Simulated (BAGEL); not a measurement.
**C4H8O2 (1,3-dioxane) at 3 levels**

Aim: a comparison of 3 runs (B3LYP/6-31G*, PBE0/6-31G*, RI-MP2/6-31G*) of C4H8O2 (1,3-dioxane). 

Program for the calculation: BAGEL 1.2.2.

3 further runs of the same task are left out: 3 set aside as unsound or not needed.

## Step 1: The molecule

The species is C4H8O2 (14 atoms), meant as a singlet with charge 0. SMILES: `C1COCOC1`. The shape is that of a PBE0-D4/def2-TZVP optimisation. The six-membered ring is boat-like, not the chair, which as a rule lies lower.

Bond lengths: C1–C2 1.528 Å, C2–O3 1.415 Å, O3–C4 1.400 Å, C4–O5 1.400 Å, C1–C6 1.528 Å, O5–C6 1.415 Å, C1–H7 1.093 Å, C1–H8 1.093 Å, C2–H9 1.090 Å, C2–H10 1.098 Å, C4–H11 1.099 Å, C4–H12 1.099 Å, C6–H13 1.090 Å, C6–H14 1.098 Å. Some angles: C1–C2–O3 109.2°, C2–C1–C6 107.2°, C2–O3–C4 111.1°, O3–C4–O5 112.6°, C4–O5–C6 111.1°, C1–C6–O5 109.2°, C1–C2–H9 112.2°, C1–C2–H10 110.6°, O3–C2–H9 106.6°, O3–C2–H10 110.0°.

## Step 2: The energy at B3LYP/6-31G(d) (density fitting with cc-pvqz-jkfit, spherical functions) (run 1)

The input, job.json:

```json
{ "bagel": [

{
  "title": "molecule",
  "basis": "6-31gs.json",
  "df_basis": "cc-pvqz-jkfit",
  "angstrom": true,
  "geometry": [
    { "atom": "C", "xyz": [    0.060400,    1.228640,    0.317060 ] },
    { "atom": "C", "xyz": [   -0.651140,    0.640970,   -0.900610 ] },
    { "atom": "O", "xyz": [    0.042140,   -0.514640,   -1.332870 ] },
    { "atom": "C", "xyz": [   -0.076310,   -1.551910,   -0.400450 ] },
    { "atom": "O", "xyz": [   -0.120960,   -1.087780,    0.919380 ] },
    { "atom": "C", "xyz": [    0.685800,    0.063530,    1.082380 ] },
    { "atom": "H", "xyz": [   -0.655940,    1.769700,    0.940910 ] },
    { "atom": "H", "xyz": [    0.838050,    1.935200,    0.015200 ] },
    { "atom": "H", "xyz": [   -0.662310,    1.330640,   -1.744760 ] },
    { "atom": "H", "xyz": [   -1.690430,    0.386110,   -0.655670 ] },
    { "atom": "H", "xyz": [   -1.006190,   -2.118260,   -0.548170 ] },
    { "atom": "H", "xyz": [    0.793780,   -2.201970,   -0.566610 ] },
    { "atom": "H", "xyz": [    0.740390,    0.255580,    2.154050 ] },
    { "atom": "H", "xyz": [    1.702720,   -0.135820,    0.720160 ] }
  ]
},
{ "title": "ks", "xc_func": "b3lyp" },
{ "title": "print", "file": "orbitals.molden", "orbitals": true }

]}
```

The basis set 6-31G* is read from a file made from the Basis Set Exchange's data (not shown).

The run is started by

```sh
$ BAGEL_NUM_THREADS=1 BAGEL job.json > job.out
```

The program printed:

```text
* using 1 threads per process

  ===============================================================
  ===============================================================

  *** Geometry ***

  { "atom" : "C", "xyz" : [      0.114139,      2.321793,      0.599157 ] },
  { "atom" : "C", "xyz" : [     -1.230476,      1.211258,     -1.701906 ] },
  { "atom" : "O", "xyz" : [      0.079633,     -0.972529,     -2.518759 ] },
  { "atom" : "C", "xyz" : [     -0.144205,     -2.932685,     -0.756741 ] },
  { "atom" : "O", "xyz" : [     -0.228581,     -2.055606,      1.737376 ] },
  { "atom" : "C", "xyz" : [      1.295974,      0.120054,      2.045402 ] },
[... 6 lines of this table left out ...]
  { "atom" : "H", "xyz" : [      1.399134,      0.482976,      4.070565 ] },
  { "atom" : "H", "xyz" : [      3.217674,     -0.256663,      1.360905 ] },

  Number of auxiliary basis functions:     1044

  Since a DF basis is specified, we compute 2- and 3-index integrals:
    o Being stored without compression. Storage requirement is 0.084 GB

  Number of basis functions:      100
  Number of electrons      :       48

    * METHOD: MOLECULE                             1.34

  *** Kohn-Sham DFT ***

    * Removing 31728 points whose weight is below 1.00e-10
    * Grid points: 176956

  === Nuclear Repulsion ===
   267.2484842971

       - DIIS with orbital gradients will be used.

  === KS iteration (b3lyp / 6-31gs.json) ===
      0       -261.68017085          0.15771099           0.80
      1       -226.14265105          0.15501039           0.77
      2       -225.97653785          0.19182502           0.75
      3       -289.00540935          0.12690971           0.74
      4       -290.99064189          0.12328821           0.74
      5       -306.09696936          0.04830082           0.75
[... 13 lines of this table left out ...]
     19       -307.65253756          0.00000002           0.79
     20       -307.65253756          0.00000000           0.78
    * SCF iteration converged.

    * Permanent dipole moment:
           (   -0.021017,    -0.426967,    -0.110160) a.u.

    * METHOD: KS                                  17.33

    * METHOD: PRINT                                0.02

  ===============================================================
```

Wall time 19 s (1 thread of Arm Neoverse V2, shared host); peak memory 0.82 GiB.

## Step 3: The energy at PBE0/6-31G(d) (density fitting with cc-pvqz-jkfit, spherical functions) (run 2)

The input, calc.json:

```json
{ "bagel": [

{
  "title": "molecule",
  "basis": "6-31gs.json",
  "df_basis": "cc-pvqz-jkfit",
  "angstrom": true,
  "geometry": [
    { "atom": "C", "xyz": [    0.060400,    1.228640,    0.317060 ] },
    { "atom": "C", "xyz": [   -0.651140,    0.640970,   -0.900610 ] },
    { "atom": "O", "xyz": [    0.042140,   -0.514640,   -1.332870 ] },
    { "atom": "C", "xyz": [   -0.076310,   -1.551910,   -0.400450 ] },
    { "atom": "O", "xyz": [   -0.120960,   -1.087780,    0.919380 ] },
    { "atom": "C", "xyz": [    0.685800,    0.063530,    1.082380 ] },
    { "atom": "H", "xyz": [   -0.655940,    1.769700,    0.940910 ] },
    { "atom": "H", "xyz": [    0.838050,    1.935200,    0.015200 ] },
    { "atom": "H", "xyz": [   -0.662310,    1.330640,   -1.744760 ] },
    { "atom": "H", "xyz": [   -1.690430,    0.386110,   -0.655670 ] },
    { "atom": "H", "xyz": [   -1.006190,   -2.118260,   -0.548170 ] },
    { "atom": "H", "xyz": [    0.793780,   -2.201970,   -0.566610 ] },
    { "atom": "H", "xyz": [    0.740390,    0.255580,    2.154050 ] },
    { "atom": "H", "xyz": [    1.702720,   -0.135820,    0.720160 ] }
  ]
},
{
  "title": "ks",
  "xc_func": "pbe0"
},
{
  "title": "print",
  "file": "orbitals.molden",
  "orbitals": true
}

]}
```

The basis set 6-31G* is read from a file made from the Basis Set Exchange's data (not shown).

The run is started by

```sh
$ BAGEL_NUM_THREADS=1 BAGEL calc.json > calc.out
```

The program printed:

```text
* using 1 threads per process

  ===============================================================
  ===============================================================

  *** Geometry ***

  { "atom" : "C", "xyz" : [      0.114139,      2.321793,      0.599157 ] },
  { "atom" : "C", "xyz" : [     -1.230476,      1.211258,     -1.701906 ] },
  { "atom" : "O", "xyz" : [      0.079633,     -0.972529,     -2.518759 ] },
  { "atom" : "C", "xyz" : [     -0.144205,     -2.932685,     -0.756741 ] },
  { "atom" : "O", "xyz" : [     -0.228581,     -2.055606,      1.737376 ] },
  { "atom" : "C", "xyz" : [      1.295974,      0.120054,      2.045402 ] },
[... 6 lines of this table left out ...]
  { "atom" : "H", "xyz" : [      1.399134,      0.482976,      4.070565 ] },
  { "atom" : "H", "xyz" : [      3.217674,     -0.256663,      1.360905 ] },

  Number of auxiliary basis functions:     1044

  Since a DF basis is specified, we compute 2- and 3-index integrals:
    o Being stored without compression. Storage requirement is 0.084 GB

  Number of basis functions:      100
  Number of electrons      :       48

    * METHOD: MOLECULE                             1.36

  *** Kohn-Sham DFT ***

    * Removing 31728 points whose weight is below 1.00e-10
    * Grid points: 176956

  === Nuclear Repulsion ===
   267.2484842971

       - DIIS with orbital gradients will be used.

  === KS iteration (pbe0 / 6-31gs.json) ===
      0       -261.32300394          0.15739250           0.83
      1       -225.62100744          0.15629921           0.84
      2       -225.88706215          0.19246695           0.84
      3       -289.32524406          0.12509516           0.84
      4       -294.11732527          0.11359355           0.83
      5       -305.93832560          0.04528991           0.82
[... 12 lines of this table left out ...]
     18       -307.30735037          0.00000004           0.84
     19       -307.30735037          0.00000001           0.84
    * SCF iteration converged.

    * Permanent dipole moment:
           (   -0.021304,    -0.433010,    -0.111734) a.u.

    * METHOD: KS                                  17.87

    * METHOD: PRINT                                0.02

  ===============================================================
```

Wall time 20 s (1 thread of Arm Neoverse V2, shared host); peak memory 0.82 GiB.

## Step 4: The energy at RI-MP2/6-31G(d) (density fitting with cc-pvqz-jkfit, spherical functions) (run 3)

The input, job.json:

```json
{ "bagel" : [

{
  "title" : "molecule",
  "basis" : "6-31gs.json",
  "df_basis" : "cc-pvqz-jkfit",
  "angstrom" : true,
  "geometry" : [
    { "atom" : "C", "xyz" : [       0.060400,       1.228640,       0.317060 ] },
    { "atom" : "C", "xyz" : [      -0.651140,       0.640970,      -0.900610 ] },
    { "atom" : "O", "xyz" : [       0.042140,      -0.514640,      -1.332870 ] },
    { "atom" : "C", "xyz" : [      -0.076310,      -1.551910,      -0.400450 ] },
    { "atom" : "O", "xyz" : [      -0.120960,      -1.087780,       0.919380 ] },
    { "atom" : "C", "xyz" : [       0.685800,       0.063530,       1.082380 ] },
    { "atom" : "H", "xyz" : [      -0.655940,       1.769700,       0.940910 ] },
    { "atom" : "H", "xyz" : [       0.838050,       1.935200,       0.015200 ] },
    { "atom" : "H", "xyz" : [      -0.662310,       1.330640,      -1.744760 ] },
    { "atom" : "H", "xyz" : [      -1.690430,       0.386110,      -0.655670 ] },
    { "atom" : "H", "xyz" : [      -1.006190,      -2.118260,      -0.548170 ] },
    { "atom" : "H", "xyz" : [       0.793780,      -2.201970,      -0.566610 ] },
    { "atom" : "H", "xyz" : [       0.740390,       0.255580,       2.154050 ] },
    { "atom" : "H", "xyz" : [       1.702720,      -0.135820,       0.720160 ] }
  ]
},

{
  "title" : "hf"
},

{
  "title" : "mp2",
  "ncore" : 6
}

]}
```

The basis set 6-31G* is read from a file made from the Basis Set Exchange's data (not shown).

The run is started by

```sh
$ BAGEL_NUM_THREADS=1 BAGEL job.json > job.out
```

The program printed:

```text
* using 1 threads per process

  ===============================================================
  ===============================================================

  *** Geometry ***

  { "atom" : "C", "xyz" : [      0.114139,      2.321793,      0.599157 ] },
  { "atom" : "C", "xyz" : [     -1.230476,      1.211258,     -1.701906 ] },
  { "atom" : "O", "xyz" : [      0.079633,     -0.972529,     -2.518759 ] },
[... 10 lines of this table left out ...]
  { "atom" : "H", "xyz" : [      3.217674,     -0.256663,      1.360905 ] },

  Number of auxiliary basis functions:     1044

  Since a DF basis is specified, we compute 2- and 3-index integrals:
    o Being stored without compression. Storage requirement is 0.084 GB

  Number of basis functions:      100
  Number of electrons      :       48

    * METHOD: MOLECULE                             1.30

  *** RHF ***

  === Nuclear Repulsion ===
   267.2484842971

      * DIIS with orbital gradients will be used.

  === RHF iteration (6-31gs.json) ===
      0       -305.61162796          0.01631174           0.25
      1       -305.77304761          0.00868990           0.26
      2       -305.82198320          0.00169535           0.26
[... 9 lines of this table left out ...]
     12       -305.82455767          0.00000000           0.27
    * SCF iteration converged.

    * Permanent dipole moment:
           (   -0.023494,    -0.477135,    -0.123132) a.u.

    * METHOD: HF                                   3.80

  *** RHF ***

  === Nuclear Repulsion ===
   267.2484842971

      * DIIS with orbital gradients will be used.

  === RHF iteration (6-31gs.json) ===
      0       -305.82455767          0.00000000           0.25
    * SCF iteration converged.

    * Permanent dipole moment:
           (   -0.023494,    -0.477135,    -0.123132) a.u.

  === DF-MP2 calculation ===

    * freezing 6 orbitals
    * 3-index integral transformation done
    * assembly done

      MP2 correlation energy:   -0.8584573191      0.22

      MP2 total energy:       -306.6830149863

    * METHOD: MP2                                  0.77

  ===============================================================
```

Wall time 6.3 s (1 thread of Arm Neoverse V2, shared host); peak memory 0.28 GiB.

## Step 5: All runs side by side

| run | level | frozen core orbitals | energy (Eh) | dipole moment (D) | HOMO energy (eV) | LUMO energy (eV) | wall time |
| --- | --- | --- | --- | --- | --- | --- | --- |
| 1 | B3LYP/6-31G* (density fitting with cc-pvqz-jkfit, spherical functions) | – | -307.652538 | 1.12 | -6.69 | 2.52 | 19 s |
| 2 | PBE0/6-31G* (density fitting with cc-pvqz-jkfit, spherical functions) | – | -307.307350 | 1.14 | -6.97 | 2.83 | 20 s |
| 3 | RI-MP2/6-31G* (density fitting with cc-pvqz-jkfit, spherical functions) | 6 | -306.683015 | – | – | – | 6.3 s |

## Step 6: Results

| quantity | value |
| --- | --- |
| run 3: total energy | -306.68301 Eh |
| run 3: correlation energy (6 core orbitals frozen) | -858.5 mEh |

In words: Totals of different functionals can't be ranked against each other. All runs together took 45 s, the longest 20 s.
